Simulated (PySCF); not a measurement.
**The first ionisation energy along group 16**

All values are computed (PySCF 2.14, energy differences of UHF-based or UKS calculations, no spin-orbit coupling). Values in eV. The last column holds reference values (NIST; (s) semi-empirical, (t) theoretical, else measured). Unmarked ones compare directly (S terms, centres of terms, or small fine structure); those marked * lie between the lowest fine-structure levels and include a spin-orbit shift.

```
                              element                                   configurations     UHF  MP2 (valence)  CCSD (valence)     PBE    PBE0  SCS-MP2 (valence and next inner shell)  reference
   O (aug-cc-pCVTZ-DK, spin-free X2C)                      [He] 2s2 2p4 → [He] 2s2 2p3  12.022         13.335          13.368  14.058  13.845                                  13.446     13.608
   S (aug-cc-pCVTZ-DK, spin-free X2C)                      [Ne] 3s2 3p4 → [Ne] 3s2 3p3   9.223          9.992          10.098  10.421  10.393                                  10.074     10.336
Te (aug-cc-pwCVTZ-DK3, spin-free X2C)            [Kr] 4d10 5s2 5p4 → [Kr] 4d10 5s2 5p3   7.735          8.377           8.503   8.743   8.740                                   8.498      8.749
Po (aug-cc-pwCVTZ-DK3, spin-free X2C)  [Xe] 4f14 5d10 6s2 6p4 → [Xe] 4f14 5d10 6s2 6p3   7.280          7.935           8.053   8.327   8.306                                   8.097    8.418 *
```

| method | elements | mean error (eV) | mean absolute error (eV) | largest error (eV) |
| --- | --- | --- | --- | --- |
| UHF | 3 | -1.238 | 1.238 | -1.587 |
| MP2 (valence) | 3 | -0.330 | 0.330 | -0.371 |
| CCSD (valence) | 3 | -0.241 | 0.241 | -0.245 |
| PBE | 3 | 0.176 | 0.180 | 0.450 |
| PBE0 | 3 | 0.095 | 0.101 | 0.237 |
| SCS-MP2 (valence and next inner shell) | 3 | -0.225 | 0.225 | -0.262 |

For Po a determinant mixes LS terms or the coupling is close to jj, so these rows are model values.

Errors include the incompleteness of the basis and the frozen core.

"Valence" correlates the outer s and p shells and, in groups 3 to 12 and the f block, the outer d or f shell, open or full, or the next shell where the ion has no valence electron left; the wider scheme adds the next inner shell.
